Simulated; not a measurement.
Rock-salt LiI: smallest direct gap on the k points sampled by level of theory

No measured gap is used here.

```tsv
level (code)	value (eV)	cell (Å³/atom)
LDA+SOC	3.68	27.16
PBE	4.27	27.16
PBEsol	4.13	27.16
r²SCAN+SOC	4.81	27.16
PBE0	5.96	27.16
Hartree–Fock	10.92	30.94
G0W0@HSE06	6.45	27.14
```

At r²SCAN+SOC the smallest gap is indirect and clearly lower, at 4.66 eV; at some other levels, Hartree–Fock among them, it is indirect but almost equal to the direct one. Computed values are for a static lattice. Spin–orbit coupling is included only where a level's name says +SOC; with heavier elements it mostly lowers gaps and can invert bands.  Hartree–Fock: the cell is over a tenth larger than the published one (the phase is the same; Hartree–Fock lacks the correlation, dispersion included, that draws the ions closer). G0W0@HSE06: GW on a hybrid start was not checked against another program. Values are at the measured cell; Hartree–Fock at the level's own equilibrium cell. Cutoffs and k meshes differ between the levels. The program's density-functional and Hartree–Fock values are scalar-relativistic unless marked +SOC, with PAW data made under PBE.

The program is a first-principles code.
